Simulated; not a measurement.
# SiCN (doublet): trial inputs and their diagnosis at a displaced geometry (v2)

2 inputs are run for SiCN (doublet) as typed; the log has to tell whether the result can be used and what must change.

Method: the settings change from run to run; program: unnamed code, Gaussian basis.

15 further runs of the same task are left out: 1 for a known fault of the program, 8 that didn't finish, 6 set aside as unsound or not needed.

### Step 1. What is computed

The geometry is a PBE0/def2-TZVP stationary point (not a proven minimum) with its atoms shifted at random (size 0.100 Å).

3 atoms, charge 0, spin multiplicity 2.

Atoms are counted from 1 here; the program's logs count them from 0.

Bond lengths: C1–Si2 1.819 Å, Si2–N3 1.641 Å. Angles: C1–Si2–N3 154.9°.

### Step 2. Input 1

File in.yaml:

```yaml
crystal:
  periodic: [false, false, false]
  atoms:
    - {symbol: C, position_ang: [0.108436, -0.175035, 1.797368]}
    - {symbol: Si, position_ang: [-0.056438, 0.171044, 0.018991]}
    - {symbol: N, position_ang: [0.020183, -0.192877, -1.579316]}
basis:
  gaussian: {orbitals: STO-3G, point_charges: [{charge: 1.00, position_ang: [4.291, 0.378, -0.264]}]}
magnetization: {spin_polarized: false, initial_magnetization: 1}
hamiltonian: {xc: pbe}
correlation: {method: sc_nevpt2, electrons: all, active_space: {window: {electrons: 3, orbitals: 3}}}
accuracy: high
```

The run is started by

```sh
dft run in.yaml --threads 1 --pin off --events-out ev --progress --plain --max-ram 2393MiB
```

The log of the run:

```text
Error: invalid value for `correlation.active_space`: it starts from restricted Hartree–Fock orbitals; set hamiltonian.xc: hf without magnetization.spin_polarized
```

Wall time 0.03 s (1 thread of Arm Neoverse V1, shared host).

Diagnosis: The run was refused. An active space is asked on a functional's orbitals. Cure: start from Hartree-Fock.

### Step 3. Input 2

File in.yaml:

```yaml
crystal:
  periodic: [false, false, false]
  atoms:
    - {symbol: C, position_ang: [0.108436, -0.175035, 1.797368]}
    - {symbol: Si, position_ang: [-0.056438, 0.171044, 0.018991]}
    - {symbol: N, position_ang: [0.020183, -0.192877, -1.579316]}
basis:
  gaussian: {orbitals: STO-3G}
magnetization: {spin_polarized: false, initial_magnetization: 1}
correlation: {method: sc_nevpt2, electrons: valence}
scf: {lower_state_search: off}
output: {forces: true}
```

Launched as before.

The log of the run:

```text
Error: this correlation method needs an active space: name one as the reference
```

It took 0.03 s on 1 thread of Arm Neoverse V1, shared host.

What is wrong: The run was refused. This method needs an active space and has none. To mend it, add an active_space block.

### Step 4. Summary

```
input               level    ended                                                cause    time
    1  NEVPT2(3,3)/STO-3G  refused  an active space is asked on a functional's orbitals  0.03 s
    2  'sc_nevpt2'/STO-3G  refused       this method needs an active space and has none  0.03 s
```

2 refused.
